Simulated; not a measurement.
# Hg: what the smearing changes, part 2 of 2

Aim: hold Hg and all else fixed and vary the smearing, to see how far energy and properties move.

DFT PBE; a cell built from a prototype (bcc type), not taken from measurement. Earlier steps stand in the parts before.

### Step 5. With Fermi–Dirac smearing of 0.28 eV

input.yaml reads:

```yaml
crystal:
  lattice:
    - [-1.9458560311, 1.9458560311, 1.9458560311]
    - [1.9458560311, -1.9458560311, 1.9458560311]
    - [1.9458560311, 1.9458560311, -1.9458560311]
  atoms:
    - { symbol: Hg, position: [0.0, 0.0, 0.0] }
kpoints:
  mp_grid: { grid: [16, 16, 16] }
scf:
  occupations: { method: fermi_dirac, width: 0.28 }
hamiltonian:
  xc: pbe
  pseudopotentials: { kind: all_electron, lapw: { basis_error: 0.00025 } }
output:
  forces: true
  stress: true
  eigenvalues: true
```

Standard output:

```text
LAPW: plane waves up to 7.231 Å⁻¹, error target 2.5e-4 eV per atom; small_component_spin mean_spin; Hg in spheres of 1.685 Å, 34 of its electrons in bands, Dirac shells []
band count auto-derived: 22 (N_el = 34.0; filled up to band 17; 21 by the electrons, moments and atoms)
Engine: dft
Pseudopotentials: kind: all_electron
Pseudopotential: Hg, LAPW, valence charge 34, Koelling and Harmon's equation, gaussian nucleus
Functional definition: PBE
  parameter kappa = 0.804
  parameter beta = 0.06672455060314922
  exchange = pbe_x(kappa = kappa, mu = beta*pi^2/3)
  correlation = pbe_c(beta = beta)
Crystal: 1 atoms, lattice volume = 29.471 Å³
Basis set: ecut = 199.20856262884712 eV, 201 PW (Γ), exchange–correlation at level 2
Bands: 22, of which v1, the nominal top of the filled ones, is band 17 counted from 1 (16 counted from 0)
Symmetry: 48 space group operations
Space group: Im-3m (ITA 229), of the structure as read, at distance tolerance 3.1e-5 Å
k-points: 145 of 4096
Non-local potential: Hg, projectors of the file, none
Initial density: superposition of atomic densities (chi_scale 0.1, normalization cell)
Initial wavefunctions: plane waves of lowest kinetic energy (no species holds an atomic orbital)
Functional: x = pbe(κ = 0.804, μ = 0.2195149727645171), c = pbe(β = 0.06672455060314922)
iter 1 solved again at ethr=1.40e-5 eV; its pass at ethr=1.00e-1 eV (dr2=4.75e-3 eV) is discarded
SCF iter   1: F=—  HF=-533829.893809 eV  |F-HF|=—  |Δ(HF+E_count)|=         —  Δρ=4.43e-3  dr2=4.79e-3  ethr=1.40e-5  ⟨swp⟩=3.8  Hψ=21409  notcnv=0
preconditioner: auto → none  [metal: Δε(μ)=0.026 eV  Ē_g=14.884 eV  σ=0.280 eV  W_gap=0.02  n_scr=12 (ndim 8)  ℏωp=23.7 eV  f_vac=0.198  D(μ)=0.21/eV (n_scr^D=0)  sad-step TF]
SCF iter   2: F=—  HF=-533829.879863 eV  |F-HF|=—  |Δ(HF+E_count)|=   1.39e-2  Δρ=2.17e-3  dr2=1.42e-3  ethr=1.40e-5  ⟨swp⟩=2.1  Hψ=9365  notcnv=0
SCF iter   3: F=—  HF=-533829.879697 eV  |F-HF|=—  |Δ(HF+E_count)|=   1.66e-4  Δρ=1.28e-3  dr2=4.78e-4  ethr=4.16e-6  ⟨swp⟩=2.7  Hψ=9462  notcnv=0
iter 4 solved again at ethr=7.40e-8 eV; its pass at ethr=1.41e-6 eV (dr2=2.52e-5 eV) is discarded
SCF iter   4: F=—  HF=-533829.879981 eV  |F-HF|=—  |Δ(HF+E_count)|=   2.84e-4  Δρ=2.83e-4  dr2=2.51e-5  ethr=7.40e-8  ⟨swp⟩=2.0  Hψ=16033  notcnv=0
SCF iter   5: F=—  HF=-533829.880009 eV  |F-HF|=—  |Δ(HF+E_count)|=   2.79e-5  Δρ=4.76e-5  dr2=7.16e-7  ethr=7.39e-8  ⟨swp⟩=3.0  Hψ=9710  notcnv=0
SCF iter   6: F=-533829.880011 eV  HF=-533829.880011 eV  |F-HF|=8.15e-9  |Δ(HF+E_count)|=   2.08e-6  Δρ=3.14e-6  dr2=1.87e-9  ethr=2.10e-9  ⟨swp⟩=3.0  Hψ=10043  notcnv=0
SCF 1 converged in 6 iterations: F = -533829.880011 eV  dr2 = 1.87e-9
SCF converged after 6 iterations
Free energy (F): -533829.880011 eV
Harris-Foulkes:  -533829.880011 eV  (|F-HF|=8.15e-9)
Internal energy: -533829.822778 eV  (E = F + TS)
E sigma→0 (E₀):  -533829.851394 eV
Entropy (-TS):   -0.057233 eV (-57.233 meV/atom)
Fermi energy:    13.341367 eV
--- Per-component energies (eV) ---
  E_band       = -1509.804469
  E_kinetic    = 610731.068583
  E_xc         = -10134.874828
  E_electrostatic = -1134426.016533  (all electrons and nuclei)
  E_smearing   = -0.057233  (= −TS)
  E_closure    = 0.000000  (closes the sum)
  E_atoms      = -533829.672411  (free atoms, spherical and without spin; not in F)
  Σ components = -533829.880011   (vs F -533829.880011, Δ=0.00e0)
  Basis errors (estimates in eV, not in F): energy 7.8e-5 per atom: plane waves 7.7e-5 (3.8e-5 summed), levels above the bands 1.0e-22, relativity 1.8e-9, radial functions 1.5e-6, core shells 2.4e-8; eigenvalues (radial functions only) 4.5e-5; not estimated: angular momenta, meshes, grids; target (lapw.basis_error) 2.5e-4; muffin-tin radii Hg 1.685 Å
--- Forces (eV/Å), atoms counted from 1 ---
  atom   1  Hg    -0.00000000     0.00000000    -0.00000000
  max |Σ_I F_I| component: 2.47e-31 eV/Å
--- Stress (GPa, compression-positive) ---
       -0.293797       0.000000       0.000000
        0.000000      -0.293797      -0.000000
        0.000000      -0.000000      -0.293797
  P = ⅓ Tr σ = -0.2938 GPa (-2.938 kbar)
--- Band table (eV; the first three rows and the last of 145) ---
  k-point 0: bands = ["-100.9065", "-78.8864", "-78.8857", "-78.8857", "-78.8857", "-78.8852", "-78.8852", "-78.8852", "-49.3450", "-49.3450", "-49.3450", "5.9993", "6.9086", "6.9086", "6.9086", "7.4848", "7.4848", "26.8644", "26.8644", "26.8644", "27.3583", "27.3583"]
  k-point 1: bands = ["-100.9065", "-78.8864", "-78.8857", "-78.8857", "-78.8857", "-78.8852", "-78.8852", "-78.8852", "-49.3455", "-49.3452", "-49.3450", "6.0864", "6.8975", "6.9152", "6.9418", "7.4730", "7.4851", "25.8388", "26.5202", "26.5711", "27.1573", "27.3432"]
  k-point 2: bands = ["-100.9065", "-78.8864", "-78.8857", "-78.8857", "-78.8857", "-78.8852", "-78.8852", "-78.8852", "-49.3470", "-49.3458", "-49.3450", "6.3254", "6.8660", "6.9525", "7.0381", "7.4449", "7.4862", "23.8086", "25.6993", "25.8110", "26.8626", "27.3036"]
  k-point 144: bands = ["-100.9059", "-78.8864", "-78.8857", "-78.8857", "-78.8857", "-78.8852", "-78.8852", "-78.8852", "-49.3561", "-49.3561", "-49.3561", "6.4963", "6.4963", "7.7992", "7.7992", "7.7992", "15.1286", "17.1268", "17.1268", "17.1268", "22.4220", "22.4220"]
```

It took 18 s on 1 thread, shared host.

Read from it: pressure -0.29 GPa; no gap.

### Step 6. With tetrahedron filling

Changes to input.yaml since step 5:

```diff
@@ -10,3 +10,3 @@
 scf:
-  occupations: { method: fermi_dirac, width: 0.28 }
+  occupations: { method: tetrahedron }
 hamiltonian:
```

Standard output:

```text
Warning: output.forces, output.stress, relax.cell or npt_langevin: where a Kohn–Sham band that disperses or a degenerate level is filled in part under the method tetrahedron, the forces or the stress that this run publishes need not agree with its energy (scf.occupations.method in the input reference, under Limitations); prefer a smearing scheme for the forces or the stress
LAPW: plane waves up to 7.231 Å⁻¹, error target 2.5e-4 eV per atom; small_component_spin mean_spin; Hg in spheres of 1.685 Å, 34 of its electrons in bands, Dirac shells []
Engine: dft
Pseudopotentials: kind: all_electron
Pseudopotential: Hg, LAPW, valence charge 34, Koelling and Harmon's equation, gaussian nucleus
Functional definition: PBE
  parameter kappa = 0.804
  parameter beta = 0.06672455060314922
  exchange = pbe_x(kappa = kappa, mu = beta*pi^2/3)
  correlation = pbe_c(beta = beta)
davidson cushion auto → on  (no smearing: the cushion is to keep the highest requested band from converging to the state above it; pin scf.eigensolver.cushion to override)
Crystal: 1 atoms, lattice volume = 29.471 Å³
Basis set: ecut = 199.20856262884712 eV, 201 PW (Γ), exchange–correlation at level 2
Bands: 21, of which v1, the nominal top of the filled ones, is band 17 counted from 1 (16 counted from 0)
Symmetry: 48 space group operations
Space group: Im-3m (ITA 229), of the structure as read, at distance tolerance 3.1e-5 Å
k-points: 145 of 4096
Non-local potential: Hg, projectors of the file, none
Initial density: superposition of atomic densities (chi_scale 0.1, normalization cell)
Initial wavefunctions: plane waves of lowest kinetic energy (no species holds an atomic orbital)
Functional: x = pbe(κ = 0.804, μ = 0.2195149727645171), c = pbe(β = 0.06672455060314922)
iter 1 solved again at ethr=1.20e-5 eV; its pass at ethr=1.00e-1 eV (dr2=4.08e-3 eV) is discarded
SCF iter   1: F=—  HF=-533829.868079 eV  |F-HF|=—  |Δ(HF+E_count)|=         —  Δρ=4.15e-3  dr2=4.12e-3  ethr=1.20e-5  ⟨swp⟩=3.8  Hψ=20515  notcnv=0
preconditioner: auto → none  [metal: no gap  n_scr=12 (ndim 8)  ℏωp=23.7 eV  f_vac=0.198  sad-step TF]
SCF iter   2: F=—  HF=-533829.854616 eV  |F-HF|=—  |Δ(HF+E_count)|=   1.35e-2  Δρ=2.00e-3  dr2=1.18e-3  ethr=1.20e-5  ⟨swp⟩=2.5  Hψ=9811  notcnv=0
SCF iter   3: F=—  HF=-533829.854448 eV  |F-HF|=—  |Δ(HF+E_count)|=   1.68e-4  Δρ=1.20e-3  dr2=4.05e-4  ethr=3.46e-6  ⟨swp⟩=3.0  Hψ=10350  notcnv=0
SCF iter   4: F=—  HF=-533829.854697 eV  |F-HF|=—  |Δ(HF+E_count)|=   2.49e-4  Δρ=4.06e-4  dr2=4.73e-5  ethr=1.19e-6  ⟨swp⟩=3.0  Hψ=10434  notcnv=0
iter 5 solved again at ethr=5.40e-9 eV; its pass at ethr=1.39e-7 eV (dr2=1.84e-6 eV) is discarded
SCF iter   5: F=—  HF=-533829.854736 eV  |F-HF|=—  |Δ(HF+E_count)|=   3.82e-5  Δρ=7.88e-5  dr2=1.83e-6  ethr=5.40e-9  ⟨swp⟩=2.1  Hψ=17294  notcnv=0
SCF iter   6: F=-533829.854744 eV  HF=-533829.854744 eV  |F-HF|=3.32e-8  |Δ(HF+E_count)|=   8.86e-6  Δρ=6.69e-6  dr2=1.16e-8  ethr=5.39e-9  ⟨swp⟩=3.0  Hψ=10764  notcnv=0
SCF 1 converged in 6 iterations: F = -533829.854744 eV  dr2 = 1.16e-8
SCF converged after 6 iterations
Stability not checked: this state was not tested for a lower state beside it, because cold or Methfessel-Paxton smearing, or corrected tetrahedra, fill the levels in a way that the test cannot read (fill_not_monotonic; see scf.lower_state_search)
Free energy (F): -533829.854744 eV
Harris-Foulkes:  -533829.854744 eV  (|F-HF|=3.32e-8)
Internal energy: -533829.854744 eV  (E = F + TS)
E sigma→0 (E₀):  -533829.854744 eV
Fermi energy:    13.472991 eV
--- Per-component energies (eV) ---
  E_band       = -1509.331696
  E_kinetic    = 610731.465276
  E_xc         = -10134.906806
  E_electrostatic = -1134426.413214  (all electrons and nuclei)
  E_smearing   = -0.000000  (= −TS)
  E_closure    = 0.000000  (closes the sum)
  E_atoms      = -533829.672411  (free atoms, spherical and without spin; not in F)
  Σ components = -533829.854744   (vs F -533829.854744, Δ=0.00e0)
  Basis errors (estimates in eV, not in F): energy 7.1e-5 per atom: plane waves 6.9e-5 (5.2e-5 summed), levels above the bands 0.0e0, relativity 1.5e-9, radial functions 1.5e-6, core shells 2.4e-8; eigenvalues (radial functions only) 4.5e-5; not estimated: angular momenta, meshes, grids; target (lapw.basis_error) 2.5e-4; muffin-tin radii Hg 1.685 Å
--- Forces (eV/Å), atoms counted from 1 ---
  atom   1  Hg    -0.00000000     0.00000000     0.00000000
  max |Σ_I F_I| component: 1.01e-31 eV/Å
--- Stress (GPa, compression-positive) ---
        0.080845       0.000000       0.000000
        0.000000       0.080845       0.000000
        0.000000       0.000000       0.080845
  P = ⅓ Tr σ = 0.0808 GPa (0.808 kbar)
--- Band table (eV; the first three rows and the last of 145) ---
  k-point 0: bands = ["-100.8902", "-78.8704", "-78.8697", "-78.8697", "-78.8697", "-78.8692", "-78.8692", "-78.8692", "-49.3286", "-49.3286", "-49.3286", "6.0056", "6.9222", "6.9222", "6.9222", "7.4986", "7.4986", "26.8685", "26.8685", "26.8685", "27.3662"]
  k-point 1: bands = ["-100.8902", "-78.8704", "-78.8697", "-78.8697", "-78.8697", "-78.8692", "-78.8692", "-78.8692", "-49.3291", "-49.3288", "-49.3286", "6.0927", "6.9111", "6.9287", "6.9554", "7.4868", "7.4989", "25.8441", "26.5246", "26.5759", "27.1650"]
  k-point 2: bands = ["-100.8902", "-78.8704", "-78.8697", "-78.8697", "-78.8697", "-78.8692", "-78.8692", "-78.8692", "-49.3306", "-49.3294", "-49.3286", "6.3320", "6.8796", "6.9658", "7.0518", "7.4587", "7.5000", "23.8148", "25.7040", "25.8166", "26.8708"]
  k-point 144: bands = ["-100.8896", "-78.8704", "-78.8697", "-78.8697", "-78.8697", "-78.8692", "-78.8692", "-78.8692", "-49.3397", "-49.3397", "-49.3397", "6.5091", "6.5091", "7.8136", "7.8136", "7.8136", "15.1351", "17.1323", "17.1323", "17.1323", "22.4329"]
```

Wall time 16 s (1 thread, shared host).

### Step 7. All runs together

```
                            smearing  energy from the first row (meV/atom)  SCF cycles, all passes  time
Methfessel–Paxton smearing of 0.2 eV                                  0.00                       6  17 s
     Fermi–Dirac smearing of 0.01 eV                                  0.34                       7  19 s
     Fermi–Dirac smearing of 0.15 eV                                 -0.67                       6  18 s
     Fermi–Dirac smearing of 0.28 eV                                  1.58                       6  18 s
                 tetrahedron filling                                 -1.77                       6  16 s
```

Energies are those extrapolated to zero smearing.

### Step 8. Summary of results

The summary covers parts 1 to 2.

```
                                                                            quantity                                value
largest change of energy from «Methfessel–Paxton smearing of 0.2 eV» (zero smearing)  -1.8 meV/atom (tetrahedron filling)
                                                  pressure, lowest to highest (LAPW)                    -0.29 to 0.11 GPa
```

In words: Across the runs the energy spans 3.4 meV/atom. The pressure spans 0.41 GPa (LAPW, the tetrahedron run left out, since its derivatives are unreliable). Spin-orbit coupling is left out, though the cell holds Hg; in elements this heavy it can shift bands and gaps by tenths of an eV.
